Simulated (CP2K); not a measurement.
# AlBH4O (SMILES [BH2][AlH][OH]) at AM1

What is the energy difference between two shapes of AlBH4O at AM1? 

The results are computed with CP2K 2026.2.

5 further runs of the same task are left out: 1 that didn't finish, 4 set aside as unsound or not needed.

## Step 1: The structure to begin with

AlBH4O: 7 atoms, total charge 0, spin state singlet. SMILES: `[BH2][AlH][OH]`. Geometry: a GFN2-xTB relaxation, a rough one for these elements and not checked as a minimum. This is one conformer, not always the lowest.

Bond lengths: B1–Al2 2.071 Å, Al2–O3 1.651 Å, B1–H4 1.178 Å, B1–H5 1.178 Å, Al2–H6 1.559 Å, O3–H7 0.948 Å. Angles: B1–Al2–O3 113.2°, B1–Al2–H6 133.7°, O3–Al2–H6 113.1°, Al2–B1–H4 122.4°, Al2–B1–H5 122.6°, Al2–O3–H7 174.9°, H4–B1–H5 113.4°.

## Step 2: The energy at AM1

job.inp

```
&GLOBAL
  PROJECT_NAME job
  RUN_TYPE ENERGY
  PRINT_LEVEL MEDIUM
&END GLOBAL

&FORCE_EVAL
  METHOD QUICKSTEP
  &DFT
    &QS
      METHOD AM1
      EPS_DEFAULT 1.0E-10
      &SE
        &COULOMB
          CUTOFF [angstrom] 50
          RC_RANGE [angstrom] 0
        &END COULOMB
        &EXCHANGE
          CUTOFF [angstrom] 50
          RC_RANGE [angstrom] 0
        &END EXCHANGE
      &END SE
    &END QS
    &POISSON
      PERIODIC NONE
      POISSON_SOLVER ANALYTIC
    &END POISSON
    &SCF
      SCF_GUESS ATOMIC
      EPS_SCF 1.0E-06
      MAX_SCF 30
      &OT
        MINIMIZER DIIS
        PRECONDITIONER FULL_ALL
      &END OT
      &OUTER_SCF
        EPS_SCF 1.0E-06
        MAX_SCF 5
      &END OUTER_SCF
    &END SCF
    &PRINT
      &MOMENTS
        PERIODIC F
        REFERENCE COM
        MAX_MOMENT 1
      &END MOMENTS
      &MO_CUBES
        NLUMO 1
        NHOMO -1
        WRITE_CUBE F
      &END MO_CUBES
      &HIRSHFELD OFF
      &END HIRSHFELD
    &END PRINT
  &END DFT
  &SUBSYS
    &CELL
      ABC 12.4 10.5 11.6
      PERIODIC NONE
    &END CELL
    &COORD
      UNIT bohr
      B     -2.4119141     0.7373900    -1.1657720
      Al     0.5545779     0.3205164     1.3516644
      O      2.8861409    -1.4181450     0.2241215
      H     -3.9692941    -0.8286260    -1.4412752
      H     -2.4177912     2.2827325    -2.7675606
      H      1.0601364     1.3048937     4.0815061
      H      4.2981254    -2.3987805    -0.2827030
    &END COORD
    &TOPOLOGY
      &CENTER_COORDINATES
      &END CENTER_COORDINATES
    &END TOPOLOGY
  &END SUBSYS
&END FORCE_EVAL
```

Run with:

```
OMP_NUM_THREADS=1 cp2k.psmp -i job.inp -o job.out
```

Log:

```text
CP2K| version string:                                       CP2K version 2026.2
[...]
 GLOBAL| Method name                                                        CP2K
[...]
 GLOBAL| Run type                                                         ENERGY
[...]
                             - Atoms:                                          7
[...]
                             - Spherical basis functions:                     16
[...]
 Number of electrons:                                                         16
[...]
     1 OT DIIS     0.15E+00    0.0     0.36578097       -15.2999731236 -1.53E+01
[...]
     7 OT DIIS     0.15E+00    0.0     0.00000082       -18.1168012702 -6.42E-11
  *** SCF run converged in     7 steps ***
  Core-core repulsion energy [eV]:                            564.33667586431170
  Core Hamiltonian energy [eV]:                              -789.04378992462705
  Two-electron integral energy [eV]:                         -536.55223911170935
  Electronic energy [eV]:                                   -1057.31990948048178
  Total energy [eV]:                                         -492.98323361616997
  Atomic reference energy [eV]:                               492.77497685199597
  Heat of formation [kcal/mol]:                                -4.80251545205351
[...]
 SE_DIPOLE| Moment [Debye]         -0.68181780       0.47283637       0.22092880
 SE_DIPOLE| Derivative [a.u.]       0.00000000       0.00000000       0.00000000
 *** WARNING in qs_scf_post_se.F:140 :: Printing of MO cube files not ***
 *** implemented for Semi-Empirical method.                           ***
 ENERGY| Total FORCE_EVAL ( QS ) energy [hartree]            -18.116801270193058
[...]
```

Run time: 0.42 s. Hardware: 1 thread of Arm Neoverse V2, shared host.

## Step 3: The distorted shape

gas.inp

```
&GLOBAL
    PROJECT gas
    RUN_TYPE ENERGY
    PRINT_LEVEL MEDIUM
&END GLOBAL
&FORCE_EVAL
    METHOD Quickstep
    &DFT
        CHARGE 0
        MULTIPLICITY 1
        &QS
            METHOD AM1
            EPS_DEFAULT 1.0E-10
            &SE
                &COULOMB
                    CUTOFF [angstrom] 50
                    RC_RANGE [angstrom] 0
                &END COULOMB
                &EXCHANGE
                    CUTOFF [angstrom] 50
                    RC_RANGE [angstrom] 0
                &END EXCHANGE
            &END SE
        &END QS
        &POISSON
            PERIODIC NONE
            POISSON_SOLVER ANALYTIC
        &END POISSON
        &SCF
            SCF_GUESS ATOMIC
            EPS_SCF 1.0E-06
            MAX_SCF 30
            &OT ON
                MINIMIZER DIIS
                PRECONDITIONER FULL_ALL
            &END OT
            &OUTER_SCF
                EPS_SCF 1.0E-06
                MAX_SCF 5
            &END OUTER_SCF
        &END SCF
        &PRINT
            &MOMENTS
                PERIODIC F
                REFERENCE COM
                MAX_MOMENT 1
            &END MOMENTS
            &MO_CUBES
                NLUMO 1
                NHOMO -1
                WRITE_CUBE F
            &END MO_CUBES
            &HIRSHFELD OFF
            &END HIRSHFELD
        &END PRINT
    &END DFT
    &SUBSYS
        &CELL
            ABC [angstrom] 12.5 10.5 11.6
            PERIODIC NONE
        &END CELL
        &COORD
            UNIT bohr
            B     -2.2984852     0.6337442    -1.0920028
            Al     0.4316569     0.3584451     1.3709793
            O      2.9740944    -1.2374437     0.2451825
            H     -4.1162638    -0.6582105    -1.3458403
            H     -2.5528197     2.2331461    -2.8350635
            H      0.8109363     1.3385648     3.8821041
            H      4.3305928    -2.5743796    -0.6192425
        &END COORD
        &TOPOLOGY
            &CENTER_COORDINATES
            &END CENTER_COORDINATES
        &END TOPOLOGY
    &END SUBSYS
&END FORCE_EVAL
```

Run with:

```
OMP_NUM_THREADS=1 cp2k.psmp -i gas.inp > gas.out 2>&1
```

Log:

```text
CP2K| version string:                                       CP2K version 2026.2
[...]
 GLOBAL| Method name                                                        CP2K
[...]
 GLOBAL| Run type                                                         ENERGY
[...]
                             - Atoms:                                          7
[...]
                             - Spherical basis functions:                     16
[...]
 Number of electrons:                                                         16
[...]
     1 OT DIIS     0.15E+00    0.0     0.36499780       -15.4414289982 -1.54E+01
[...]
     7 OT DIIS     0.15E+00    0.0     0.00000077       -18.1051212383 -8.26E-11
  *** SCF run converged in     7 steps ***
  Core-core repulsion energy [eV]:                            558.03813599994010
  Core Hamiltonian energy [eV]:                              -788.39495578151548
  Two-electron integral energy [eV]:                         -524.61716800844158
  Electronic energy [eV]:                                   -1050.70353978573621
  Total energy [eV]:                                         -492.66540378579623
  Atomic reference energy [eV]:                               492.77497685199597
  Heat of formation [kcal/mol]:                                 2.52681513438559
[...]
 SE_DIPOLE| Moment [Debye]         -0.95591875       1.03567733       0.04275728
 SE_DIPOLE| Derivative [a.u.]       0.00000000       0.00000000       0.00000000
 *** WARNING in qs_scf_post_se.F:140 :: Printing of MO cube files not ***
 *** implemented for Semi-Empirical method.                           ***
 ENERGY| Total FORCE_EVAL ( QS ) energy [hartree]            -18.105121238333997
[...]
```

Run time: 0.42 s. Hardware: 1 thread of Arm Neoverse V2, shared host.

## Step 4: Summary of results

At AM1:

| quantity | value |
| --- | --- |
| first shape: total energy | -18.11680 Eh |
| first shape: dipole moment | 0.86 D |
| first shape: heat of formation | -4.8 kcal/mol |
| distorted shape: total energy | -18.10512 Eh |
| distorted shape: dipole moment | 1.41 D |
| distorted shape: heat of formation | 2.5 kcal/mol |
| energy change with the atoms displaced | 0.318 eV |

**Reading.** With the atoms displaced the energy rises by 0.32 eV (30.7 kJ/mol). The first shape isn't relaxed at this level, so the change isn't measured from a minimum.
